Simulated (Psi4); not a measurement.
# C5H10 (SMILES C=CC(C)C) at TPSS/def2-SVP

What is the vertical singlet–triplet gap of C5H10 at TPSS/def2-SVP? 

Program for the calculation: Psi4 1.11.

1 further run of the same task is left out (set aside as unsound or not needed).

## 1. The structure to begin with

C5H10: 15 atoms, total charge 0, spin state singlet. SMILES: `C=CC(C)C`. The shape is that of a PBE0-D4/def2-TZVP optimisation. This is one conformer, not always the lowest.

Bond lengths: C1–C2 1.326 Å, C2–C3 1.499 Å, C3–C4 1.528 Å, C3–C5 1.518 Å, C1–H6 1.084 Å, C1–H7 1.084 Å, C2–H8 1.089 Å, C3–H9 1.100 Å, C4–H10 1.093 Å, C4–H11 1.093 Å, C4–H12 1.094 Å, C5–H13 1.092 Å, C5–H14 1.094 Å, C5–H15 1.092 Å. Some angles: C1–C2–C3 127.0°, C2–C3–C4 109.9°, C2–C3–C5 113.9°, C4–C3–C5 111.1°, C1–C2–H8 118.4°, C3–C2–H8 114.6°, C2–C1–H6 121.1°, C2–C1–H7 122.2°, C2–C3–H9 106.5°, C4–C3–H9 107.0°.

## 2. Energy and forces at TPSS/def2-SVP

input.in reads:

```
memory 1600 mb

molecule m {
  0 1
  C
  C 1 1.325773
  C 2 1.498705 1 126.96948
  C 3 1.527988 2 109.86986 1 -123.86911
  C 3 1.518258 2 113.92658 1 1.5689
  H 1 1.083727 2 121.05766 3 179.38771
  H 1 1.084364 6 116.70918 2 -179.92819
  H 2 1.089404 1 118.40206 6 0.29904
  H 3 1.099829 2 106.51623 8 -60.35292
  H 4 1.092801 3 111.41608 9 60.90823
  H 4 1.092818 10 107.98549 3 122.03653
  H 4 1.093503 10 107.8053 11 116.59331
  H 5 1.092262 3 111.69842 9 -60.28127
  H 5 1.093854 13 107.99399 3 122.31242
  H 5 1.09226 13 107.91851 14 116.12257
  symmetry c1
}

set {
  basis                def2-SVP
  puream               true
  e_convergence        1e-09
  d_convergence        1e-08
  scf_type             pk
  dft_radial_points    99
  dft_spherical_points 590
}

gradient('tpss')
```

Launch:

```
psi4 -i input.in -o input.out -n 1
```

input.out:

```text
Psi4 1.11 release

gradient() will perform analytic gradient computation.

   => Loading Basis Set <=

    Name: DEF2-SVP
    Role: ORBITAL
    Keyword: BASIS

         ---------------------------------------------------------
                                   SCF
                              RKS Reference
                        1 Threads,   1525 MiB Core
         ---------------------------------------------------------

  ==> Geometry <==

    Molecular point group: c1
    Full point group: C1

    Geometry (in Angstrom), charge = 0, multiplicity = 1:

       Center              X                  Y                   Z               Mass
    ------------   -----------------  -----------------  -----------------  -----------------
         C            0.247791064596     1.004910659431    -1.662560993209    12.000000000000
         C            0.247791064596     1.004910659431    -0.336787993209    12.000000000000
         C            0.247791064596    -0.192488644947     0.564517494902    12.000000000000
         C           -0.945387091864    -0.125796222384     1.516686248782    12.000000000000
         C            0.285787376718    -1.518736661742    -0.173540655094    12.000000000000
         H            0.237870215403     1.933230817647    -2.221656218666     1.007825032230
         H            0.258806984871     0.087729568282    -2.240923146220     1.007825032230
         H            0.232549679118     1.963063488268     0.181393376561     1.007825032230
         H            1.156065245201    -0.120172607393     1.180498203043     1.007825032230
         H           -0.963469766285     0.817398768431     2.068293220990     1.007825032230
         H           -0.910510913417    -0.941142476799     2.243491118545     1.007825032230
         H           -1.883472522997    -0.205930481091     0.960518076836     1.007825032230
         H            1.160633116856    -1.594483392574    -0.823112545169     1.007825032230
         H           -0.606815110881    -1.648412624657    -0.792379500909     1.007825032230
         H            0.320866613841    -2.348778553369     0.535565692971     1.007825032230

  Running in c1 symmetry.

  Rotational constants: A =      0.24617  B =      0.13198  C =      0.09697 [cm^-1]
  Rotational constants: A =   7379.96410  B =   3956.77510  C =   2907.11085 [MHz]
  Nuclear repulsion =  177.632663793573272

  Charge       = 0
  Multiplicity = 1
  Electrons    = 40
  Nalpha       = 20
  Nbeta        = 20

  ==> Algorithm <==

  SCF Algorithm Type is PK.
  DIIS enabled.
  MOM disabled.
  Fractional occupation disabled.
  Guess Type is SAD.
  Energy threshold   = 1.00e-09
  Density threshold  = 1.00e-08
  Integral threshold = 1.00e-12

  ==> Primary Basis <==

  Basis Set: DEF2-SVP
    Blend: DEF2-SVP
    Number of shells: 60
    Number of basis functions: 120
    Number of Cartesian functions: 125
    Spherical Harmonics?: true
    Max angular momentum: 2

  ==> DFT Potential <==

   => LibXC <=

    Version 7.1.2

   => Composite Functional: TPSS <=

    TPSS Meta-GGA XC Functional

    Deriv               =              1
    GGA                 =           TRUE
    Meta                =           TRUE

    Exchange Hybrid     =          FALSE
    MP2 Hybrid          =          FALSE

   => Exchange Functionals <=

    1.0000   XC_MGGA_X_TPSS

   => Correlation Functionals <=

    1.0000   XC_MGGA_C_TPSS

   => LibXC Density Thresholds  <==

    XC_MGGA_C_TPSS:  1.00E-15
    XC_MGGA_X_TPSS:  1.00E-15

   => Molecular Quadrature <=

    Radial Scheme          =       TREUTLER
    Pruning Scheme         =           NONE
    Nuclear Scheme         =       TREUTLER

    Blocking Scheme        =         OCTREE
    BS radius alpha        =              1
    Pruning alpha          =              1
    Radial Points          =             99
    Spherical Points       =            590
    Total Points           =         815003
    Total Blocks           =           5601
    Max Points             =            256
    Max Functions          =            119
    Weights Tolerance      =       1.00E-15

  ==> Integral Setup <==

  Using in-core PK algorithm.
   Calculation information:
      Number of atoms:                  15
      Number of AO shells:              60
      Number of primitives:            110
      Number of atomic orbitals:       125
      Number of basis functions:       120

      Integral cutoff                 1.00e-12
      Number of threads:                 1

  Performing in-core PK
  Using 52714860 doubles for integral storage.
  We computed 1585540 shell quartets total.
  Whereas there are 1675365 unique shell quartets.

  ==> DiskJK: Disk-Based J/K Matrices <==

    J tasked:                  Yes
    K tasked:                   No
    wK tasked:                  No
    Memory [MiB]:             1029
    Schwarz Cutoff:          1E-12

  Cached 2.0% of DFT collocation blocks in 0.107 [GiB].

  Minimum eigenvalue in the overlap matrix is 1.3343797150E-03.
  Reciprocal condition number of the overlap matrix is 1.9713883151E-04.
    Using symmetric orthogonalization.

  ==> Pre-Iterations <==

  SCF Guess: Superposition of Atomic Densities via on-the-fly atomic UHF (no occupation information).

   -------------------------
    Irrep   Nso     Nmo
   -------------------------
     A        120     120
   -------------------------
    Total     120     120
   -------------------------

  ==> Iterations <==

                        Total Energy        Delta E     RMS |[F,P]|

   @RKS iter SAD:  -195.75857919337935   -1.95759e+02   0.00000e+00
   @RKS iter   1:  -195.81401811756376   -5.54389e-02   8.55946e-03 ADIIS/DIIS
   @RKS iter   2:  -195.21462148206712    5.99397e-01   1.18179e-02 ADIIS/DIIS
   @RKS iter   3:  -196.40853150066832   -1.19391e+00   1.52920e-03 ADIIS/DIIS
   @RKS iter   4:  -196.41238860666303   -3.85711e-03   1.34466e-03 ADIIS/DIIS
   @RKS iter   5:  -196.42617713104241   -1.37885e-02   3.06778e-04 ADIIS/DIIS
   @RKS iter   6:  -196.42687600205392   -6.98871e-04   6.44958e-05 DIIS
   @RKS iter   7:  -196.42690481191590   -2.88099e-05   1.44028e-05 DIIS
   @RKS iter   8:  -196.42690637126782   -1.55935e-06   2.87195e-06 DIIS
   @RKS iter   9:  -196.42690644697902   -7.57112e-08   5.33605e-07 DIIS
   @RKS iter  10:  -196.42690644878479   -1.80577e-09   2.43628e-07 DIIS
   @RKS iter  11:  -196.42690644925230   -4.67509e-10   3.16018e-08 DIIS
   @RKS iter  12:  -196.42690644926000   -7.70228e-12   6.47553e-09 DIIS
  Energy and wave function converged.

  ==> Post-Iterations <==

   Electrons on quadrature grid:
      Ntotal   =   40.0000029782 ; deviation = 2.978e-06

    Orbital Energies [Eh]
    ---------------------

    Doubly Occupied:

       1A    -10.003539     2A     -9.993990     3A     -9.992950
       4A     -9.990310     5A     -9.987347     6A     -0.749970
       7A     -0.670895     8A     -0.626246     9A     -0.557835
      10A     -0.480276    11A     -0.435465    12A     -0.404569
      13A     -0.394624    14A     -0.356165    15A     -0.341416
      16A     -0.337671    17A     -0.308314    18A     -0.295961
      19A     -0.289028    20A     -0.226136

    Virtual:

      21A     -0.006243    22A      0.051946    23A      0.078898
      24A      0.092621    25A      0.097171    26A      0.109730
      27A      0.126796    28A      0.132381    29A      0.149290
      30A      0.160739    31A      0.167232    32A      0.195578
      33A      0.217946    34A      0.254077    35A      0.332952
      36A      0.383320    37A      0.387663    38A      0.405917
      39A      0.424543    40A      0.454184    41A      0.465472
      42A      0.509822    43A      0.540553    44A      0.574609
      45A      0.586121    46A      0.599944    47A      0.619599
      48A      0.626104    49A      0.630665    50A      0.643314
      51A      0.653747    52A      0.661823    53A      0.668858
      54A      0.680586    55A      0.690556    56A      0.695153
      57A      0.707039    58A      0.714378    59A      0.732399
      60A      0.826386    61A      0.864869    62A      0.918596
      63A      1.017764    64A      1.043712    65A      1.116932
      66A      1.166347    67A      1.203254    68A      1.224208
      69A      1.264913    70A      1.296968    71A      1.410369
      72A      1.523432    73A      1.538624    74A      1.547651
      75A      1.574226    76A      1.612400    77A      1.659447
      78A      1.676051    79A      1.697218    80A      1.728584
      81A      1.787623    82A      1.794840    83A      1.807724
      84A      1.818194    85A      1.826930    86A      1.836616
      87A      1.856291    88A      1.885235    89A      1.889904
      90A      1.925924    91A      1.945630    92A      1.965738
      93A      1.990643    94A      2.035565    95A      2.067986
      96A      2.146799    97A      2.185710    98A      2.230183
      99A      2.268061   100A      2.341122   101A      2.350579
     102A      2.397106   103A      2.424368   104A      2.438906
     105A      2.464127   106A      2.559231   107A      2.571053
     108A      2.593104   109A      2.649549   110A      2.735602
     111A      2.765755   112A      2.823989   113A      2.872806
     114A      2.909212   115A      2.923321   116A      2.976044
     117A      3.026874   118A      3.072694   119A      3.111152
     120A      3.336451

    Final Occupation by Irrep:
              A
    DOCC [    20 ]
    NA   [    20 ]
    NB   [    20 ]

  @RKS Final Energy:  -196.42690644926000

   => Energetics <=

    Nuclear Repulsion Energy =            177.6326637935732720
    One-Electron Energy =                -614.0168071585999314
    Two-Electron Energy =                 270.8535453082747608
    DFT Exchange-Correlation Energy =     -30.8963083925081037
    Empirical Dispersion Energy =           0.0000000000000000
    VV10 Nonlocal Energy =                  0.0000000000000000
    Total Energy =                       -196.4269064492600023

Computation Completed

Properties will be evaluated at   0.000000,   0.000000,   0.000000 [a0]

Properties computed using the SCF density matrix

 Multipole Moments:

 ------------------------------------------------------------------------------------
     Multipole            Electronic (a.u.)      Nuclear  (a.u.)        Total (a.u.)
 ------------------------------------------------------------------------------------

 L = 1.  Multiply by 2.5417464519 to convert [e a0] to [Debye]
 Dipole X            :          0.9476116           -0.9351037            0.0125078
 Dipole Y            :          1.8654895           -1.9288411           -0.0633516
 Dipole Z            :         -0.8748004            1.0234244            0.1486240
 Magnitude           :                                                    0.1620462

 ------------------------------------------------------------------------------------

	total time  =         71 seconds =       1.18 minutes

         ------------------------------------------------------------
                                   SCF GRAD
         ------------------------------------------------------------

  ==> Geometry <==

    Molecular point group: c1
    Full point group: C1

    Geometry (in Angstrom), charge = 0, multiplicity = 1:

       Center              X                  Y                   Z               Mass
    ------------   -----------------  -----------------  -----------------  -----------------
         C            0.247791064596     1.004910659431    -1.662560993209    12.000000000000
         C            0.247791064596     1.004910659431    -0.336787993209    12.000000000000
         C            0.247791064596    -0.192488644947     0.564517494902    12.000000000000
         C           -0.945387091864    -0.125796222384     1.516686248782    12.000000000000
         C            0.285787376718    -1.518736661742    -0.173540655094    12.000000000000
         H            0.237870215403     1.933230817647    -2.221656218666     1.007825032230
         H            0.258806984871     0.087729568282    -2.240923146220     1.007825032230
         H            0.232549679118     1.963063488268     0.181393376561     1.007825032230
         H            1.156065245201    -0.120172607393     1.180498203043     1.007825032230
         H           -0.963469766285     0.817398768431     2.068293220990     1.007825032230
         H           -0.910510913417    -0.941142476799     2.243491118545     1.007825032230
         H           -1.883472522997    -0.205930481091     0.960518076836     1.007825032230
         H            1.160633116856    -1.594483392574    -0.823112545169     1.007825032230
         H           -0.606815110881    -1.648412624657    -0.792379500909     1.007825032230
         H            0.320866613841    -2.348778553369     0.535565692971     1.007825032230

  Nuclear repulsion =  177.632663793573272

  ==> Basis Set <==

  Basis Set: DEF2-SVP
    Blend: DEF2-SVP
    Number of shells: 60
    Number of basis functions: 120
    Number of Cartesian functions: 125
    Spherical Harmonics?: true
    Max angular momentum: 2

  ==> DirectJKGrad: Integral-Direct SCF Gradients <==

    Gradient:                    1
    J tasked:                  Yes
    K tasked:                   No
    wK tasked:                  No
    Integrals threads:           1
    Schwarz Cutoff:          1E-12

  ==> DFT Potential <==

   => LibXC <=

    Version 7.1.2

   => Composite Functional: TPSS <=

    TPSS Meta-GGA XC Functional

    Deriv               =              1
    GGA                 =           TRUE
    Meta                =           TRUE

    Exchange Hybrid     =          FALSE
    MP2 Hybrid          =          FALSE

   => Exchange Functionals <=

    1.0000   XC_MGGA_X_TPSS

   => Correlation Functionals <=

    1.0000   XC_MGGA_C_TPSS

   => LibXC Density Thresholds  <==

    XC_MGGA_C_TPSS:  1.00E-15
    XC_MGGA_X_TPSS:  1.00E-15

   => Molecular Quadrature <=

    Radial Scheme          =       TREUTLER
    Pruning Scheme         =           NONE
    Nuclear Scheme         =       TREUTLER

    Blocking Scheme        =         OCTREE
    BS radius alpha        =              1
    Pruning alpha          =              1
    Radial Points          =             99
    Spherical Points       =            590
    Total Points           =         815003
    Total Blocks           =           5601
    Max Points             =            256
    Max Functions          =            119
    Weights Tolerance      =       1.00E-15

  -Total Gradient:
     Atom            X                  Y                   Z
    ------   -----------------  -----------------  -----------------
       1        0.000104991530    -0.000645181762     0.011179967545
       2       -0.000734038933    -0.000686356449    -0.009894235846
       3        0.000031773495     0.000194956964    -0.000114688327
       4        0.000498630124     0.000027783500    -0.001281027806
       5       -0.000590073173     0.001278714927     0.000039837779
       6        0.000076447423    -0.007071566573     0.005015411829
       7       -0.000123731089     0.006522755185     0.005070562617
       8       -0.000075930427    -0.007019785003    -0.003931711529
       9       -0.005921502836    -0.000423022551    -0.004351520831
      10        0.000360392110    -0.006737815809    -0.004223888223
      11       -0.000012757987     0.005769337057    -0.005473683895
      12        0.006849838329     0.000518002463     0.003642338193
      13       -0.006286982234     0.000814042314     0.004713052636
      14        0.006165471436     0.001176573441     0.004479929927
      15       -0.000342106332     0.006300253958    -0.004875247099

	total time  =         10 seconds =       0.17 minutes

    Psi4 run time: 0:01:20.82
```

Wall time 82 s (1 thread of Intel Xeon 6975P-C (Granite Rapids), shared host); peak memory 0.79 GiB.

(Part 1 of 2 ends here.)
